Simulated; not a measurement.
# Redistribution: C4H11N + C2H4O2 → C4H10O + C2H5NO

Species: C4H11N `CC(C)(C)N`, singlet; C2H4O2 (acetic acid) `CC(=O)O`, singlet; C4H10O `CC(C)(C)O`, singlet; C2H5NO (acetamide) `CC(N)=O`, singlet. The partners trade NH2 for OH; both sit on C, so the bond types are kept.

Shapes, held fixed at every level: PBE0-D4/def2-TZVP. Flexible molecules stand in one conformer, not always the lowest. Programs: an electronic-structure code. Electronic energies: no zero-point or thermal term.

Q: Estimate ΔE of this reaction.

A: The highest level, CCSD(T)/CBS estimate, gives ΔE = +6.2 kJ/mol; the levels span -0.2 to +14.5. They disagree on the sign: 7 of 8 are positive. The column of differences is taken from that level and isn't an error. No measured value is set beside it here. The CBS estimate extrapolates MP2 from def2-TZVPP and def2-QZVPP and adds CCSD(T) − MP2 in the triple-zeta set, cores frozen.

```
               level                   kind  ΔE (kJ/mol)  less CCSD(T)/CBS estimate
         HF/def2-SVP           Hartree–Fock         +4.0                       -2.2
    SPW92/def2-TZVPP                    LDA         -0.2                       -6.4
r2SCAN-D4/def2-TZVPP               meta-GGA         +1.1                       -5.1
 BHLYP-D4/def2-TZVPP          global hybrid         +0.4                       -5.8
      MP2/def2-TZVPP    perturbation theory         +9.5                       +3.3
       CCSD/def2-SVP  coupled cluster or CI        +14.5                       +8.3
     CCSD/def2-TZVPP  coupled cluster or CI         +8.0                       +1.8
CCSD(T)/CBS estimate  coupled cluster or CI         +6.2                        0.0
```

Time and hardware: 23 of the runs behind this (inputs of 8 to 16 atoms) needed 0.55 s to 17 min of wall time each (median 6 s), on 2 to 4 threads of Arm Neoverse V1 (where recorded). For example: BHLYP-D4/def2-TZVPP single point (4 runs), 1.1 to 6 s each; CCSD(T)/def2-TZVPP single point (4 runs), 15 s to 17 min each. This isn't a like-for-like benchmark. Some hosts were shared with other jobs. The program was a development build.
